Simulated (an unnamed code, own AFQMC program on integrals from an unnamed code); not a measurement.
The Ga3–C2 bond of C3H10GaN, singlet, worked out

```xyz
15

C     1.1463   -0.4262    1.8442
C     1.3218    0.2450    0.4838
Ga   -0.2917    0.2655   -0.6630
C    -1.7570   -1.0507   -0.6087
N    -0.4320    1.6146   -1.8791
H     2.0838   -0.4439    2.4256
H     0.8096   -1.4711    1.7461
H     0.3957    0.0906    2.4643
H     2.1138   -0.2681   -0.0918
H     1.6772    1.2830    0.6025
H    -2.2357   -1.0549    0.3837
H    -1.3745   -2.0686   -0.7861
H    -2.5302   -0.8377   -1.3617
H     0.2485    2.3556   -1.9958
H    -1.1974    1.7163   -2.5347
```

The molecule and both fragments are relaxed with PBE0/def2-SVP; the fragments keep their bonds.

Basis def2-SVP. Only valence electrons are correlated. AFQMC by an in-house program on the Cholesky factors that the unnamed code writes for its CCSD(T) run. ph-AFQMC/CISD is guided by a CISD state made of CCSD amplitudes; releasing the constraint for a short imaginary time cuts its bias at the price of noise, slowly where states lie close. Uncertainties: one standard error, sampling alone. No spin–orbit coupling.

Total energies in eV. CBS is CCSD(T) at the limit of def2-TZVPP/QZVPP (MP2 extrapolated, CCSD(T) minus MP2 added); the highest rung of each member is named.

Cautions: inner d shell frozen; no relativity below Rb; no spin-orbit coupling; C₃H₁₀GaN (singlet): the released value is read at 0.90 1/Eh with a noise of 18 meV, more than in the cases checked (meV from the phaseless value at times in 1/Eh: -11 ± 17 at 0.21, 8 ± 13 at 0.42, 14 ± 18 at 0.63, 9 ± 18 at 0.90); CH₅GaN (doublet): the released value is read at 1.50 1/Eh (meV from the phaseless value at times in 1/Eh: -6 ± 4 at 0.24, -1 ± 4 at 0.51, -8 ± 4 at 0.99, -8 ± 7 at 1.50).

| member | count | CCSD(T)/def2-SVP | highest rung in def2-SVP | which | CCSD(T)/CBS |
| --- | --- | --- | --- | --- | --- |
| CH₅GaN, doublet | +1 | -54927.9539 | -54928.0113 ± 0.0065 | released AFQMC | -54943.0693 |
| C2H5 (doublet) | +1 | -2145.7193 | -2145.7468 | CCSDT(Q) | -2150.9171 |
| C₃H₁₀GaN, singlet | -1 | -57076.7739 | -57076.8549 ± 0.0182 | released AFQMC | -57097.2199 |

Problem. Work out the best estimate of the bond energy: the CCSD(T)/CBS difference plus the step from CCSD(T) to the highest rung.

Solution. Sums with the counts: CCSD(T)/CBS 3.2335 eV, highest rung 3.0968 eV, CCSD(T)/def2-SVP 3.1007 eV. The step is 3.0968 − 3.1007 = -0.0039 eV, so the best estimate is 3.2335 + (-0.0039) = 3.2296 eV = 74.5 kcal/mol, with sampling noise 0.019 eV. The step is under twice that noise, so its sign is open. The basis set is worth 0.133 eV of it. Zero-point, core-correlation and spin–orbit terms aren't in it. Past Ne the Hartree–Fock part of each CBS total tends to overshoot, since the cores don't follow the formula; that largely cancels in the difference.

Best estimates are given only where the step beyond CCSD(T) is under 0.3 eV and no member's determinant is very poor (T1 over 0.05, or 0.07 for open shells, ⟨S²⟩ too high by 0.3, two states mixed), so the hardest cases are missing from such tables.

CCSDT and higher add their correlation energy to the determinant of the CCSD(T) run, since their own runs factorise the integrals more tightly (a shift of under 2 meV). Each member of a difference takes its own highest rung, so a best estimate needn't equal the limit plus the step of one row. Released energies are given only where the last usable release times agree within the noise; a slower fall can still hide under it.

Cost: wall time on AMD EPYC 7R13 (Zen 3). CCSD(T)/def2-SVP in the unnamed code (2 runs), 2 to 2.2 s each on one NVIDIA H100 GPU, with one thread; PBE/def2-SVP in the unnamed code (2 runs), 1.8 to 6 s each on one thread; PBE0/def2-SVP in the unnamed code (2 runs), 3.1 to 8 s each on one thread. The times give a sense of scale, and aren't a controlled comparison. The hosts and some GPUs were shared, and the unnamed code was a development build.
